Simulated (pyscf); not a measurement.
This saddle point was located with ωB97X-D3(BJ)/def2-SVP in PySCF.

```xyz
8

O     -1.3992    -1.0793     0.3904
Hf     0.0997     0.1690    -0.5336
O      0.8986    -1.4208    -0.1131
O      0.6919     1.6299     0.5972
Cl    -0.0650     0.6385    -2.8724
H     -1.8623    -1.0943     1.2346
H     -0.3862    -1.6210     0.3659
H      1.2715     1.9432     1.2937
```

Surface: singlet, charge 0. Lowest wavenumbers (cm⁻¹): 1149i, 84, 103, 128, 182.

Task: Which two sides does it connect, and which bonds change?

Result: HO–Hf(OH)(OH)–Cl <-> water (H₂O) + O=Hf(OH)–Cl, an elimination read from left to right: Hf–O, H–O broken and H–O formed. At ωB97M-D3(BJ)/def2-TZVP it lies +51.0 kcal/mol from the left side and -29.9 kcal/mol from the right (each side as separated species at their lowest minima found). On the product side the descent ends in an adduct with a Hf–O contact, 37.8 kcal/mol under the separated species and 5.7 kcal/mol under the saddle at ωB97X-D3(BJ)/def2-TZVP. At ωB97M-D3(BJ) the saddle lies under the separated products, which points to a path from their complex (located at ωB97X-D3(BJ) alone), and parting the products costs more than the saddle. What is counted as broken (Hf–O) persists as a longer contact in the product adduct; parting that adduct is a step of its own. At the saddle there is also a short H–Hf contact that neither side keeps. This is the saddle that the search found; another between the same sides may lie lower. Elements past Kr carry the def2 core potentials, without spin-orbit coupling.
